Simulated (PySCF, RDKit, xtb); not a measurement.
# Solving B2SiH4, step by step, part 2 of 3

Task: start from the formula B2SiH4, draw up candidate structures, narrow them down in stages, and characterise the one that lies lowest at 298.15 K.

xtb, the unnamed code and PySCF; isolated molecules. The steps go on from the part before.

## (6) Ranking at PBE0-D4/def2-SVP

```csv
label,spin,r2SCAN-D4/def2-SVP (kcal/mol),"PBE0-D4/def2-SVP, relaxed (kcal/mol)",time
c244a,singlet,0.0,0.0,20 s
c077a,singlet,9.4,11.8,23 s
c947a,singlet,14.5,15.9,22 s
c701a,triplet,16.8,19.2,27 s
```

c244a: Bond lengths: B1–B2 1.494 Å, B1–Si3 2.032 Å, B2–Si3 2.032 Å, B1–H4 1.193 Å, B2–H5 1.193 Å, Si3–H6 1.491 Å, Si3–H7 1.491 Å. Some angles: B1–B2–Si3 68.4°, B2–B1–Si3 68.4°, B1–Si3–B2 43.1°, B1–B2–H5 176.2°, Si3–B2–H5 107.8°, B2–B1–H4 176.2°, Si3–B1–H4 107.8°, B1–Si3–H6 104.0°, B1–Si3–H7 147.2°, B2–Si3–H6 147.2°.

c077a: Bond lengths: B1–Si3 1.873 Å, B2–Si3 1.873 Å, B1–H4 1.208 Å, B1–H5 1.208 Å, B2–H6 1.208 Å, B2–H7 1.208 Å. Angles: B1–Si3–B2 179.4°, Si3–B1–H4 119.1°, Si3–B1–H5 119.0°, Si3–B2–H6 119.1°, Si3–B2–H7 119.0°, H4–B1–H5 121.9°, H6–B2–H7 121.9°.

c947a: Bond lengths: B1–B2 1.594 Å, B1–Si3 1.851 Å, B2–H4 1.212 Å, B2–H5 1.212 Å, Si3–H6 1.486 Å, Si3–H7 1.486 Å. Angles: B2–B1–Si3 180.0°, B1–B2–H4 121.2°, B1–B2–H5 121.2°, B1–Si3–H6 122.6°, B1–Si3–H7 122.5°, H4–B2–H5 117.6°, H6–Si3–H7 114.9°.

c701a: Bond lengths: B1–Si3 1.916 Å, B2–Si3 1.916 Å, B1–H4 1.207 Å, B1–H5 1.207 Å, B2–H6 1.207 Å, B2–H7 1.207 Å. Angles: B1–Si3–B2 179.9°, Si3–B1–H4 119.0°, Si3–B1–H5 119.0°, Si3–B2–H6 119.0°, Si3–B2–H7 119.0°, H4–B1–H5 122.0°, H6–B2–H7 122.0°.

## (7) Are they minima? Harmonic frequencies

The lowest few go on as finalists (c701a drops out). In this search the thermal terms come from GFN2-xTB at its own nearest minimum. The first, c244a:

start.xyz reads:

```xyz
7
c244a
B     -0.721054     0.760335     3.184274
B     -0.641961    -0.730347     3.248023
Si     0.037216    -0.022136     1.469072
H     -0.753622     1.946335     3.060021
H     -0.549187    -1.919469     3.226077
H      0.303731     1.170163     0.614340
H      0.431595    -1.247896     0.717291
```

Run with:

```console
$ xtb start.xyz --gfn 2 --ohess tight
```

Standard output (excerpt; [...] marks lines left out):

```text
[...]
         ::                     SUMMARY                     ::
         :::::::::::::::::::::::::::::::::::::::::::::::::::::
         :: total energy              -6.136543493945 Eh    ::
         :: gradient norm              0.000176944033 Eh/a0 ::
         :: HOMO-LUMO gap              2.301811754679 eV    ::
         ::.................................................::
         :: SCC energy                -6.220461497491 Eh    ::
         :: -> isotropic ES            0.038654608347 Eh    ::
         :: -> anisotropic ES          0.003686303205 Eh    ::
         :: -> anisotropic XC         -0.003798605584 Eh    ::
         :: -> dispersion             -0.003044266826 Eh    ::
         :: repulsion energy           0.083918003546 Eh    ::
         :: add. restraining           0.000000000000 Eh    ::
         :: total charge              -0.000000000000 e     ::
         :::::::::::::::::::::::::::::::::::::::::::::::::::::
[...]
          | TOTAL ENERGY               -6.136543493933 Eh   |
          | TOTAL ENTHALPY             -6.092410940999 Eh   |
          | TOTAL FREE ENERGY          -6.123825503589 Eh   |
          | GRADIENT NORM               0.000177315869 Eh/α |
[...]
```

## (8) Zero-point energy and free-energy terms

As xtb prints them, at 298.15 K, with its own treatment of low modes:

```csv
label,SMILES,spin,lowest mode (cm⁻¹),zero-point (kcal/mol),G − E (kcal/mol)
c244a,B1B[SiH2]1,singlet,223,24.0,8.0
c077a,B[Si]B,singlet,126,25.3,9.5
c947a,BB=[SiH2],singlet,131,23.4,6.9
```

## (9) Last filter: a higher level

Single points at CCSD(T)/def2-TZVP on the refined geometries decide the order.

c244a, CCSD(T)/def2-TZVP:

geometry.xyz reads:

```xyz
7
B2H4Si
B     -0.721054     0.760335     3.184274
B     -0.641961    -0.730347     3.248023
Si     0.037216    -0.022136     1.469072
H     -0.753622     1.946335     3.060021
H     -0.549187    -1.919469     3.226077
H      0.303731     1.170163     0.614340
H      0.431595    -1.247896     0.717291
```

calc.py reads:

```python
from pyscf import gto, scf, cc

mol = gto.M(
    atom='geometry.xyz',
    spin=0,
    max_memory=3720,
    basis='def2-tzvp',
    charge=0,
    verbose=3,
)

mf = scf.RHF(mol)
mf.max_cycle = 100
mf.conv_tol = 1e-09
mf.kernel()
if not mf.converged:
    mf = mf.newton().run(mf.mo_coeff, mf.mo_occ)

mycc = cc.CCSD(mf, frozen=7)
mycc.kernel()
e_t = mycc.ccsd_t()
e_final = mycc.e_tot + e_t
print(f'total energy: {e_final:.8f} hartree')
```

Run with:

```console
$ OMP_NUM_THREADS=2 python calc.py
```

Standard output:

```text
converged SCF energy = -340.531226167581
E(CCSD) = -340.8928754897058  E_corr = -0.3616493221251993
CCSD(T) correction = -0.019997387706317
total energy: -340.91287288 hartree
```

It took 34 s on 2 threads of Arm Neoverse V1, shared host; peak memory 1.1 GiB.

## (10) c077a at CCSD(T)/def2-TZVP

calc.py reads:

```python
from pyscf import gto, scf, cc

system = gto.Mole()
system.atom = '''
B   -0.928067  -0.549827   3.893382
B    0.411681   0.540458   0.568351
Si  -0.263584  -0.011960   2.226310
H   -2.029989  -0.188551   4.230582
H   -0.242431  -1.250728   4.598459
H   -0.269326   1.243989  -0.138544
H    1.515343   0.179474   0.236463
'''
system.charge = 0
system.basis = 'def2-tzvp'
system.max_memory = 3720
system.verbose = 3
system.build()

calc0 = scf.RHF(system)
calc0.max_cycle = 100
calc0.conv_tol = 1e-09
calc0.kernel()
if not calc0.converged:
    calc0 = calc0.newton().run(calc0.mo_coeff, calc0.mo_occ)

mycc = cc.CCSD(calc0, frozen=7)
mycc.kernel()
e_t = mycc.ccsd_t()
e_final = mycc.e_tot + e_t
print('E(%s) = %.9f' % ('CCSD(T)', e_final))
```

Run with:

```console
$ OMP_NUM_THREADS=2 python calc.py
```

Standard output:

```text
converged SCF energy = -340.521386508884
E(CCSD) = -340.8727992720006  E_corr = -0.3514127631165925
CCSD(T) correction = -0.0178353068614075
E(CCSD(T)) = -340.890634579
```

It took 34 s on 2 threads of Arm Neoverse V1, shared host; peak memory 1.1 GiB.

## (11) Free energies and the winner

Energies in kcal/mol from c244a; G adds the thermal terms to the CCSD(T)/def2-TZVP energy. The columns left of the relaxed level are at the tight-binding geometries.

```csv
label,SMILES,spin,GFN2-xTB,HF/STO-3G,r2SCAN-D4/def2-SVP,PBE0-D4/def2-SVP,HF/def2-TZVP,MP2/def2-TZVP,CCSD(T)/def2-TZVP,G,share at equilibrium,T1
c244a,B1B[SiH2]1,singlet,0.0,0.0,0.0,0.0,0.0,0.0,0.0,0.0,100.0 %,0.015
c947a,BB=[SiH2],singlet,2.8,0.8,14.5,15.9,2.3,21.4,15.8,14.7,< 0.1 %,0.021
c077a,B[Si]B,singlet,-14.7,-15.4,9.4,11.8,6.2,18.9,14.0,15.4,< 0.1 %,0.025
```

Lowest found: c244a, `B1B[SiH2]1`, a singlet. Bond lengths: B1–B2 1.494 Å, B1–Si3 2.032 Å, B2–Si3 2.032 Å, B1–H4 1.193 Å, B2–H5 1.193 Å, Si3–H6 1.491 Å, Si3–H7 1.491 Å. Some angles: B1–B2–Si3 68.4°, B2–B1–Si3 68.4°, B1–Si3–B2 43.1°, B1–B2–H5 176.2°, Si3–B2–H5 107.8°, B2–B1–H4 176.2°, Si3–B1–H4 107.8°, B1–Si3–H6 104.0°, B1–Si3–H7 147.2°, B2–Si3–H6 147.2°.

```xyz
7

B    -0.7211    0.7603    3.1843
B    -0.6420   -0.7303    3.2480
Si    0.0372   -0.0221    1.4691
H    -0.7536    1.9463    3.0600
H    -0.5492   -1.9195    3.2261
H     0.3037    1.1702    0.6143
H     0.4316   -1.2479    0.7173
```

## (12) Density, orbitals and dipole (PBE0/def2-TZVPD)

job.py reads:

```python
import pyscf.grad
from pyscf import gto, dft

mol = gto.M(
    atom='''
B       -0.721054       0.760335       3.184274
B       -0.641961      -0.730347       3.248023
Si       0.037216      -0.022136       1.469072
H       -0.753622       1.946335       3.060021
H       -0.549187      -1.919469       3.226077
H        0.303731       1.170163       0.614340
H        0.431595      -1.247896       0.717291
''',
    verbose=3,
    basis='def2-tzvpd',
    max_memory=3720,
    spin=0,
)

ks = dft.RKS(mol, xc='pbe0')
ks = ks.density_fit(auxbasis='def2-universal-jkfit')
ks.conv_tol = 1e-09
ks.max_cycle = 100
ks.grids.level = 3
ks.kernel()
if not ks.converged:
    ks = ks.newton().run(ks.mo_coeff, ks.mo_occ)

e_final = ks.e_tot
print(f'total energy: {e_final:.8f} hartree')
grad = ks.Gradients().kernel()
dip = ks.dip_moment()
pop, q = ks.mulliken_pop()
```

Run with:

```console
$ OMP_NUM_THREADS=2 python job.py
```

Standard output:

```text
converged SCF energy = -341.317899248875
total energy: -341.31789925 hartree
--------------- DFRKS gradients ---------------
         x                y                z
0 B    -0.0004895078     0.0046316929     0.0003989892
1 B     0.0000074192    -0.0046042775     0.0007760922
2 Si    -0.0008400716     0.0000381147     0.0020432570
3 H    -0.0002476845     0.0063016126    -0.0004757888
4 H     0.0004169536    -0.0063096691     0.0000696444
5 H     0.0004714055     0.0020158066    -0.0014915579
6 H     0.0006864348    -0.0020736486    -0.0013195369
----------------------------------------------
Dipole moment(X, Y, Z, Debye):  0.60348, -0.03030, -1.46706
 ** Mulliken pop  **
pop of  0 B 1s            0.91517
pop of  0 B 2s            1.05583
pop of  0 B 3s            0.54311
pop of  0 B 4s            0.48638
pop of  0 B 5s           -0.13156
pop of  0 B 6s           -0.00152
pop of  0 B 2px           0.20849
pop of  0 B 2py           0.48991
pop of  0 B 2pz           0.25016
pop of  0 B 3px           0.26433
pop of  0 B 3py           0.35335
pop of  0 B 3pz           0.25926
pop of  0 B 4px           0.06478
pop of  0 B 4py           0.21437
pop of  0 B 4pz           0.02726
pop of  0 B 3dxy          0.00293
pop of  0 B 3dyz          0.00517
pop of  0 B 3dz^2         0.00312
pop of  0 B 3dxz          0.00152
pop of  0 B 3dx2-y2       0.00597
pop of  0 B 4dxy          0.00655
pop of  0 B 4dyz          0.00892
pop of  0 B 4dz^2         0.00688
pop of  0 B 4dxz          0.00580
pop of  0 B 4dx2-y2       0.00629
pop of  0 B 5dxy          0.00319
pop of  0 B 5dyz         -0.00030
pop of  0 B 5dz^2        -0.00063
pop of  0 B 5dxz         -0.00176
pop of  0 B 5dx2-y2       0.00482
pop of  0 B 4f-3          0.00141
pop of  0 B 4f-2          0.00023
pop of  0 B 4f-1          0.00070
pop of  0 B 4f+0          0.00049
pop of  0 B 4f+1          0.00020
pop of  0 B 4f+2          0.00138
pop of  0 B 4f+3          0.00130
pop of  1 B 1s            0.91517
pop of  1 B 2s            1.05583
pop of  1 B 3s            0.54308
pop of  1 B 4s            0.48510
pop of  1 B 5s           -0.12966
pop of  1 B 6s           -0.00152
pop of  1 B 2px           0.21281
pop of  1 B 2py           0.49399
pop of  1 B 2pz           0.24200
pop of  1 B 3px           0.26930
pop of  1 B 3py           0.35747
pop of  1 B 3pz           0.24966
pop of  1 B 4px           0.06791
pop of  1 B 4py           0.21800
pop of  1 B 4pz           0.02118
pop of  1 B 3dxy          0.00305
pop of  1 B 3dyz          0.00441
pop of  1 B 3dz^2         0.00396
pop of  1 B 3dxz          0.00164
pop of  1 B 3dx2-y2       0.00566
pop of  1 B 4dxy          0.00742
pop of  1 B 4dyz          0.00661
pop of  1 B 4dz^2         0.00831
pop of  1 B 4dxz          0.00715
pop of  1 B 4dx2-y2       0.00489
pop of  1 B 5dxy          0.00335
pop of  1 B 5dyz         -0.00100
pop of  1 B 5dz^2         0.00001
pop of  1 B 5dxz         -0.00160
pop of  1 B 5dx2-y2       0.00452
pop of  1 B 4f-3          0.00121
pop of  1 B 4f-2          0.00032
pop of  1 B 4f-1          0.00096
pop of  1 B 4f+0          0.00043
pop of  1 B 4f+1          0.00019
pop of  1 B 4f+2          0.00125
pop of  1 B 4f+3          0.00136
pop of  2 Si 1s           2.00473
pop of  2 Si 2s           0.57308
pop of  2 Si 3s           1.39303
pop of  2 Si 4s           0.91856
pop of  2 Si 5s           0.50308
pop of  2 Si 6s           0.02299
pop of  2 Si 2px          1.36993
pop of  2 Si 2py          1.37870
pop of  2 Si 2pz          1.37951
pop of  2 Si 3px          0.56742
pop of  2 Si 3py          0.56096
pop of  2 Si 3pz          0.56000
pop of  2 Si 4px          0.16069
pop of  2 Si 4py          0.20604
pop of  2 Si 4pz          0.20685
pop of  2 Si 5px          0.44038
pop of  2 Si 5py          0.52815
pop of  2 Si 5pz          0.56030
pop of  2 Si 6px          0.22223
pop of  2 Si 6py          0.11481
pop of  2 Si 6pz          0.12071
pop of  2 Si 3dxy         0.00622
pop of  2 Si 3dyz         0.03600
pop of  2 Si 3dz^2        0.01511
pop of  2 Si 3dxz         0.01110
pop of  2 Si 3dx2-y2      0.01034
pop of  2 Si 4dxy         0.00955
pop of  2 Si 4dyz         0.05570
pop of  2 Si 4dz^2        0.03473
pop of  2 Si 4dxz         0.02632
pop of  2 Si 4dx2-y2      0.01442
pop of  2 Si 5dxy         0.00049
pop of  2 Si 5dyz         0.00258
pop of  2 Si 5dz^2        0.00700
pop of  2 Si 5dxz         0.00650
pop of  2 Si 5dx2-y2      0.00702
pop of  2 Si 4f-3         0.00104
pop of  2 Si 4f-2         0.00237
pop of  2 Si 4f-1         0.00182
pop of  2 Si 4f+0         0.00773
pop of  2 Si 4f+1         0.00390
pop of  2 Si 4f+2         0.00896
pop of  2 Si 4f+3         0.00204
pop of  3 H 1s            0.24767
pop of  3 H 2s            0.48730
pop of  3 H 3s            0.13255
pop of  3 H 2px           0.00174
pop of  3 H 2py           0.00665
pop of  3 H 2pz           0.00190
pop of  3 H 3px           0.01305
pop of  3 H 3py          -0.00329
pop of  3 H 3pz           0.01322
pop of  4 H 1s            0.24766
pop of  4 H 2s            0.48730
pop of  4 H 3s            0.13262
pop of  4 H 2px           0.00175
pop of  4 H 2py           0.00665
pop of  4 H 2pz           0.00190
pop of  4 H 3px           0.01308
pop of  4 H 3py          -0.00321
pop of  4 H 3pz           0.01317
pop of  5 H 1s            0.23491
pop of  5 H 2s            0.52038
pop of  5 H 3s            0.22117
pop of  5 H 2px           0.00127
pop of  5 H 2py           0.00472
pop of  5 H 2pz           0.00309
pop of  5 H 3px           0.00947
pop of  5 H 3py           0.00335
pop of  5 H 3pz           0.00522
pop of  6 H 1s            0.23491
pop of  6 H 2s            0.52037
pop of  6 H 3s            0.22128
pop of  6 H 2px           0.00149
pop of  6 H 2py           0.00493
pop of  6 H 2pz           0.00266
pop of  6 H 3px           0.00898
pop of  6 H 3py           0.00289
pop of  6 H 3pz           0.00618
 ** Mulliken atomic charges  **
charge of    0B =     -0.06352
charge of    1B =     -0.06442
charge of    2Si =     -0.06311
charge of    3H =      0.09922
charge of    4H =      0.09910
charge of    5H =     -0.00358
charge of    6H =     -0.00369
```

Wall time 12 s (2 threads of Arm Neoverse V1, shared host); peak memory 1.3 GiB.

## (13) Electronic excitations (TD-PBE0/def2-SVPD)

An in-house driver calls PySCF's response routines at TD-PBE0/def2-SVPD; it has no typed input.

Standard output:

```text
coarse grid: 6280 points
cycle   1  E = -341.0664236255  dE =  1.562e-01  |g| = 3.555e-01  |ddm| = 4.533e+00
cycle   2  E = -340.9572428107  dE =  1.092e-01  |g| = 5.977e-01  |ddm| = 2.648e+00
cycle   3  E = -341.1188665913  dE = -1.616e-01  |g| = 3.648e-02  |ddm| = 1.553e+00
cycle   4  E = -341.1195253647  dE = -6.588e-04  |g| = 1.507e-02  |ddm| = 1.211e-01
cycle   5  E = -341.1196206423  dE = -9.528e-05  |g| = 3.322e-03  |ddm| = 3.802e-02
cycle   6  E = -341.1196254876  dE = -4.845e-06  |g| = 5.574e-04  |ddm| = 6.717e-03
final grid: 55832 points
cycle   7  E = -341.1650546541  dE = -1.087e-05  |g| = 2.319e-03  |ddm| = 8.814e-02
cycle   8  E = -341.1650523987  dE =  2.255e-06  |g| = 3.272e-03  |ddm| = 2.065e-02
cycle   9  E = -341.1650568383  dE = -4.440e-06  |g| = 4.477e-04  |ddm| = 1.056e-02
cycle  10  E = -341.1650569313  dE = -9.299e-08  |g| = 7.771e-05  |ddm| = 1.185e-03
cycle  11  E = -341.1650569334  dE = -2.133e-09  |g| = 2.007e-05  |ddm| = 2.438e-04
cycle  12  E = -341.1650569336  dE = -2.096e-10  |g| = 2.624e-06  |ddm| = 5.897e-05
converged SCF energy = -341.1650569336

Static polarisability (au): isotropic 66.042, principal 49.569 66.517 82.040

Singlet excitations
state   eV       nm        f      main configurations
  1   4.2000    295.2   0.00000   H->L+1 0.99
  2   4.4216    280.4   0.00180   H-1->L 0.99
  3   4.5679    271.4   0.12009   H->L 0.92
  4   5.2617    235.6   0.00136   H-1->L+1 0.71, H->L+3 0.28
  5   5.8794    210.9   0.05532   H->L+2 0.97
  6   6.3592    195.0   0.00000   H-1->L+3 0.97
  7   6.6888    185.4   0.00000   H-2->L 0.98
  8   6.7037    184.9   0.19538   H->L+4 0.97

Triplet excitations (Tamm-Dancoff, eV): 2.6457 3.7033 3.8209
```

Run time: 3.3 s. Hardware: 2 threads of Arm Neoverse V1, shared host; peak memory 0.33 GiB.

The roots found:

```csv
excited state,energy (eV),strength
1,4.200,0.0000
2,4.422,0.0018
3,4.568,0.1201
4,5.262,0.0014
5,5.879,0.0553
6,6.359,0.0000
7,6.689,0.0000
8,6.704,0.1954
```

## (14) NMR shieldings (GIAO PBE0/pcSseg-1)

An in-house driver calls PySCF's response routines at GIAO PBE0/pcSseg-1; it has no typed input.

Standard output:

```text
coarse grid: 6280 points
cycle   1  E = -341.2011562902  dE =  1.758e-01  |g| = 3.727e-01  |ddm| = 2.382e+00
cycle   2  E = -341.0906490911  dE =  1.105e-01  |g| = 6.174e-01  |ddm| = 1.290e+00
cycle   3  E = -341.2554719731  dE = -1.648e-01  |g| = 4.091e-02  |ddm| = 1.007e+00
cycle   4  E = -341.2562518646  dE = -7.799e-04  |g| = 1.582e-02  |ddm| = 7.924e-02
cycle   5  E = -341.2563431742  dE = -9.131e-05  |g| = 3.891e-03  |ddm| = 2.443e-02
cycle   6  E = -341.2563491744  dE = -6.000e-06  |g| = 5.440e-04  |ddm| = 5.989e-03
final grid: 55832 points
cycle   7  E = -341.2712497107  dE = -1.256e-05  |g| = 2.708e-03  |ddm| = 1.800e-02
cycle   8  E = -341.2712468603  dE =  2.850e-06  |g| = 3.665e-03  |ddm| = 7.163e-03
cycle   9  E = -341.2712522542  dE = -5.394e-06  |g| = 6.342e-04  |ddm| = 5.042e-03
cycle  10  E = -341.2712524039  dE = -1.497e-07  |g| = 1.013e-04  |ddm| = 9.340e-04
cycle  11  E = -341.2712524074  dE = -3.495e-09  |g| = 1.671e-05  |ddm| = 1.409e-04
cycle  12  E = -341.2712524075  dE = -1.237e-10  |g| = 2.387e-06  |ddm| = 3.123e-05
converged SCF energy = -341.2712524075

GIAO shielding tensors (ppm)
atom      isotropic    diamagn.    paramagn.     s11        s22        s33       span
  0 B       54.295     204.075    -149.780     24.851     63.464     74.569     49.718
  1 B       54.374     204.309    -149.935     24.935     63.646     74.540     49.605
  2 Si     162.216     887.386    -725.170   -261.046    316.999    430.696    691.742
  3 H       25.306      29.899      -4.593     24.268     24.912     26.738      2.470
  4 H       25.306      29.825      -4.519     24.270     24.911     26.736      2.466
  5 H       23.916      32.097      -8.181     19.216     23.745     28.788      9.572
  6 H       23.914      32.014      -8.099     19.212     23.746     28.786      9.575
```

Wall time 2.6 s (2 threads of Arm Neoverse V1, shared host); peak memory 0.29 GiB.

Isotropic shieldings, averaged over atoms that the bond graph makes equivalent (absolute, not shifts):

```csv
atoms,shielding (ppm)
"B1, B2",54.3
Si3,162.2
"H4, H5",25.31
"H6, H7",23.92
```

## (15) The cation at the same geometry (PBE0/def2-TZVPD)

Edit start.xyz of step 7 so:

```diff
@@ -1,3 +1,3 @@
 7
-c244a
+B2H4Si
 B     -0.721054     0.760335     3.184274
```

job.py reads:

```python
from pyscf import gto, dft

mol = gto.Mole()
mol.atom = 'start.xyz'
mol.basis = 'def2-tzvpd'
mol.charge = 1
mol.spin = 1
mol.verbose = 3
mol.max_memory = 3720
mol.build()

mf = dft.UKS(mol, xc='pbe0')
mf = mf.density_fit(auxbasis='def2-universal-jkfit')
mf.grids.level = 3
mf.max_cycle = 100
mf.conv_tol = 1e-09
mf.kernel()
if not mf.converged:
    mf = mf.newton().run(mf.mo_coeff, mf.mo_occ)
for _ in range(3):
    mo, _, stable, _ = mf.stability(return_status=True)
    if stable:
        break
    mf.kernel(mf.make_rdm1(mo, mf.mo_occ))

energy = mf.e_tot
print('Final energy', energy)
```

Run with:

```console
$ OMP_NUM_THREADS=2 python job.py
```

Standard output:

```text
WARN: HOMO -0.273648430039621 >= LUMO -0.273648430039623

converged SCF energy = -340.986708909063  <S^2> = 0.75371189  2S+1 = 2.0037085
<class 'pyscf.df.df_jk.DFUKS'> wavefunction is stable in the internal stability analysis
Final energy -340.9867089090626
```

It took 2.3 min on 2 threads of Arm Neoverse V1, shared host; peak memory 0.65 GiB.

## (16) The anion at the same geometry (PBE0/def2-TZVPD)

input.xyz reads:

```xyz
7

B     -0.721054     0.760335     3.184274
B     -0.641961    -0.730347     3.248023
Si     0.037216    -0.022136     1.469072
H     -0.753622     1.946335     3.060021
H     -0.549187    -1.919469     3.226077
H      0.303731     1.170163     0.614340
H      0.431595    -1.247896     0.717291
```

calc.py reads:

```python
from pyscf import gto, dft

mol = gto.M(
    atom='input.xyz',
    verbose=3,
    max_memory=3720,
    spin=1,
    basis='def2-tzvpd',
    charge=-1,
)

mf = dft.UKS(mol)
mf.xc = 'pbe0'
mf = mf.density_fit(auxbasis='def2-universal-jkfit')
mf.conv_tol = 1e-09
mf.max_cycle = 100
mf.grids.level = 3
mf.kernel()
if not mf.converged:
    mf = mf.newton().run(mf.mo_coeff, mf.mo_occ)
for _ in range(3):
    mo, _, stable, _ = mf.stability(return_status=True)
    if stable:
        break
    mf.kernel(mf.make_rdm1(mo, mf.mo_occ))

e_final = mf.e_tot
print(f'total energy: {e_final:.8f} hartree')
```

Run with:

```console
$ OMP_NUM_THREADS=2 python calc.py
```

Standard output:

```text
WARN: HOMO -0.10455316452815 >= LUMO -0.104553164528149

converged SCF energy = -341.325697390078  <S^2> = 0.75555635  2S+1 = 2.0055487
<class 'pyscf.df.df_jk.DFUKS'> wavefunction is stable in the internal stability analysis
total energy: -341.32569739 hartree
```

Wall time 1.7 min (2 threads of Arm Neoverse V1, shared host); peak memory 0.65 GiB.

(Continued in part 3 of 3.)
